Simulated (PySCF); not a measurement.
Question: What does the PBE0-D3(BJ)/def2-SVP structure of InChI=1S/C4H6F2/c1-2-4(6)3-5/h2H,3H2,1H3/b4-2+ look like in three dimensions?

Answer: 
Z-matrix in Å and degrees, rows numbered from 1:
```
C 
C   1  1.4924
C   2  1.3309  1  128.55
F   3  1.3460  2  119.47  1   179.65
C   3  1.4968  2  132.66  1    -0.43
F   5  1.3640  3  113.64  2    -1.07
H   1  1.1025  2  110.52  3   119.80
H   1  1.1024  2  110.27  3  -122.75
H   1  1.0947  2  112.56  3    -1.57
H   2  1.0961  1  117.38  3   179.97
H   5  1.1052  3  108.45  2  -122.71
H   5  1.1051  3  108.79  2   120.81
```

The C–C distances run from 1.331 Å (C2=C3, drawn double) to 1.497 Å (C3–C5, drawn single), a spread of 0.166 Å. The 6 heavy atoms lie in one plane (0.007 Å rms). Of the pairs four or more bonds apart, F6···H9 is among the closest relative to their van der Waals radii: 2.21 Å, 83 % of the sum of Bondi's values.

The calculation used PBE0-D3(BJ)/def2-SVP geometry optimisation, gas phase (PySCF).

Point group: near Cs, missed by 0.08 Å at most; the miss may be what the optimiser left on a soft mode. No frequency check. The numbers are those of one conformer (C2–C3–C5–F6 -1°).

Cost: the PBE0-D3(BJ)/def2-SVP geometry optimisation behind this (12 atoms in its input) took 74 s (wall time) on one thread of Arm Neoverse V2, with a peak memory of 0.47 GiB. The host was shared, so the time is rough.
